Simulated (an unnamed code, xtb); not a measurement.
Relative energy of two isomers of C2H2FS

Structure a is `F/C=C/[S]`, a doublet and structure b is `F/C=C\[S]`, a doublet. Both are isolated molecules in the gas phase, relaxed with PBE0-D3(BJ)/def2-SVP.

a (Å):

| atom | x (Å) | y (Å) | z (Å) |
| --- | --- | --- | --- |
| C | -1.2157 | 1.2948 | -0.7849 |
| C | 0.1309 | 1.3677 | -0.9998 |
| F | -1.7386 | 1.5219 | 0.3999 |
| S | 0.7882 | 1.0741 | -2.5250 |
| H | -1.9468 | 1.0480 | -1.5618 |
| H | 0.7639 | 1.6251 | -0.1390 |

b (Å):

```yaml
atoms:
  - { symbol: C, position_ang: [-0.6985, 0.0448, 0.3544] }
  - { symbol: C, position_ang: [-0.4079, -1.0067, -0.4713] }
  - { symbol: F, position_ang: [-0.0627, -0.8532, -1.7238] }
  - { symbol: S, position_ang: [-0.6531, 1.6621, -0.1176] }
  - { symbol: H, position_ang: [-0.4400, -2.0552, -0.1550] }
  - { symbol: H, position_ang: [-0.9733, -0.2342, 1.3806] }
```

Question: Estimate E(b) − E(a) at the level CCSD(T)/def2-SVP.

Answer: Calculated at CCSD(T)/def2-SVP: E(b) − E(a) = +1.42 kcal/mol, so structure a lies lower.

The same difference at several levels:

```tsv
level	geometry	E(b) − E(a) (kcal/mol)	departure from the last row (kcal/mol)	job, with rough time for the two
GFN2-xTB	GFN2-xTB	+2.33	+0.91	optimisation
HF/STO-3G	GFN2-xTB	+0.03	−1.39	single point, 3.3 s
r2SCAN-D4/def2-SVP	GFN2-xTB	+1.43	+0.01	single point, 14 s
PBE0-D3(BJ)/def2-SVP	PBE0-D3(BJ)/def2-SVP	+1.36	−0.06	optimisation, 2.4 min
HF/def2-SVP	PBE0-D3(BJ)/def2-SVP	+1.33	−0.09	part of the CCSD(T) run
MP2/def2-SVP	PBE0-D3(BJ)/def2-SVP	+1.55	+0.13	part of the CCSD(T) run
CCSD(T)/def2-SVP	PBE0-D3(BJ)/def2-SVP	+1.42		single point, 55 s
```

As drawn, both hold the same kinds of bond in the same numbers.

HF/STO-3G finds them nearly level. The largest departure from CCSD(T)/def2-SVP is that of HF/STO-3G, 1.39 kcal/mol. MP2 in a larger basis moves the difference by +0.3 kcal/mol, a step that isn't added because spin contamination makes open-shell MP2 unreliable in this search.

With harmonic frequencies from PBE0-D3(BJ)/def2-SVP (ideal gas, rigid rotor, one conformer each, 298.15 K, 1 atm): on the last row, ΔE + ΔZPE = +1.61, ΔH = +1.49, ΔG = +1.56 kcal/mol.

Open shells are spin-unrestricted, with notable spin contamination under HF/STO-3G, HF/def2-SVP, MP2/def2-SVP, CCSD(T)/def2-SVP. The correlated steps freeze 8 core orbitals. Programs: unnamed code, xtb 6.7.1; the last row on 1 thread of AMD EPYC (Zen 3) on a shared host.

Wall time of the runs with 6 atoms in the input: unnamed code (12 runs), 1.6 s to 2.9 min each. They ran on one thread of AMD EPYC (Zen 3). Each time covers all that its run computed. The machines were shared, and the unnamed code was a development build.
